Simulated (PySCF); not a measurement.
The vertical singlet excitations below were computed for one of the candidates. Method: PySCF 2.14.0, density-fitted response routines, TDDFT CAM-B3LYP/def2-SVPD, vertical, gas phase, core orbitals frozen in the response. Geometries: PBE0-D3(BJ)/def2-SVP, one conformer each.

```json
{"state": "S1", "E (eV)": "6.49", "λ (nm)": "191.0", "f": "0.0009"}
{"state": "S2", "E (eV)": "6.89", "λ (nm)": "180.0", "f": "0.132"}
{"state": "S3", "E (eV)": "7.34", "λ (nm)": "168.8", "f": "0.019"}
{"state": "S4", "E (eV)": "7.46", "λ (nm)": "166.3", "f": "0.0069"}
{"state": "S5", "E (eV)": "7.88", "λ (nm)": "157.3", "f": "0.032"}
{"state": "S6", "E (eV)": "8.02", "λ (nm)": "154.6", "f": "0.012"}
{"state": "S7", "E (eV)": "8.27", "λ (nm)": "150.0", "f": "0.0001"}
{"state": "S8", "E (eV)": "8.44", "λ (nm)": "146.9", "f": "0.279"}
{"state": "S9", "E (eV)": "8.82", "λ (nm)": "140.5", "f": "0.029"}
{"state": "S10", "E (eV)": "8.89", "λ (nm)": "139.5", "f": "0.0000"}
```

Triplets computed (Tamm–Dancoff): 5.39, 6.08, 6.28, 7.01 eV.

**Question.** Which candidate is it? All have the formula C5H5N.
A. `C=C/C=C\C#N`
B. `C#CC#CCN`
C. `[H]/N=C\C(=C)C#C`
D. `N#C[C@]12C[C@@H]2C1`
E. `N#C[C@H]1[C@H]2C[C@@H]12`

**Answer.** D. Its S1 lies at 6.49 eV; the nearest of the others has S1 at 7.35 eV. S1 is HOMO→LUMO+2 (72%), HOMO→LUMO+5 (19%). Löwdin shares by element: HOMO carbon 56% or more, nitrogen 18% (atoms not listed hold the other 26%); LUMO carbon 52% or more, nitrogen 19% (atoms not listed hold the other 30%). At the same level the other candidates give, for their lowest levels:
- `C=C/C=C\C#N`: 5.21 eV (f 0.667); 6.17 eV (f 0.000); 6.57 eV (f 0.001); 6.83 eV (f 0.015); 7.10 eV (f 0.002); T1 2.79 eV; HOMO -8.66, LUMO -1.14 eV
- `[H]/N=C\C(=C)C#C`: 4.77 eV (f 0.003); 5.46 eV (f 0.000); 5.48 eV (f 0.270); 6.27 eV (f 0.000); 6.56 eV (f 0.201); T1 3.14 eV; HOMO -8.80, LUMO -0.77 eV
- `N#C[C@H]1[C@H]2C[C@@H]12`: 7.35 eV (f 0.000); 7.51 eV (f 0.003); 7.74 eV (f 0.000); 7.80 eV (f 0.033); 7.93 eV (f 0.000); T1 6.15 eV; HOMO -9.62, LUMO 1.14 eV
- `C#CC#CCN`: 4.59 eV (f 0.000); 4.87 eV (f 0.000); 4.94 eV (f 0.000); 6.14 eV (f 0.006); 6.81 eV (f 0.087); T1 3.79 eV; HOMO -8.34, LUMO 0.31 eV

Cost: 5 timed runs behind this (TDDFT CAM-B3LYP/def2-SVPD; inputs of 11 atoms) took 24 s to 3 min of wall time each (median 77 s), on one thread of AMD EPYC 9R45 (where recorded). Some hosts were shared with other jobs, which can slow a run.
